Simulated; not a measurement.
# Which isomer of C3H5N3 gives these data?

These gas-phase data were calculated for one isomer of C3H5N3 at PBE-D3(BJ)/def2-SVP (harmonic, unscaled wavenumbers; equilibrium rotational constants with average atomic masses):

- rotational constants: 9.388, 3.743, 2.723 GHz
- all wavenumbers above 1500 cm⁻¹: 3181, 3174, 3104, 3078, 2988, 1507

Candidates:

(1) `Nc1cn[nH]c1`, a singlet
(2) `Cn1cncn1`, a singlet
(3) `Cc1nc[nH]n1`, a singlet

Task: Which structure fits?

Result: Candidate (2). No mode falls between 3250 and 3800 cm⁻¹, where the N–H stretch of (1), (3) would stand.

The same quantities for all candidates:

```tsv
	rotational constants (GHz)	wavenumbers above 1500 cm⁻¹	E above the lowest, PBE-D3(BJ)/def2-SVP (kcal/mol)
(1)	9.187, 3.471, 2.527	3572, 3566, 3472, 3195, 3165, 1623, 1571	11.9
(2)	9.388, 3.743, 2.723	3181, 3174, 3104, 3078, 2988, 1507	6.3
(3)	9.171, 3.66, 2.66	3550, 3179, 3105, 3062, 2986, 1524	0.0
```

Harmonic stretches to hydrogen usually lie a few per cent above observed fundamentals. Each candidate is one conformer. Programs: an electronic-structure code.

Time and hardware: 6 timed runs behind this (inputs of 11 atoms) took 14 s to 2.4 min of wall time each (median 1.7 min), on 2 threads of Arm Neoverse N1. The hosts were shared, so the times are rough. The program was a development build.
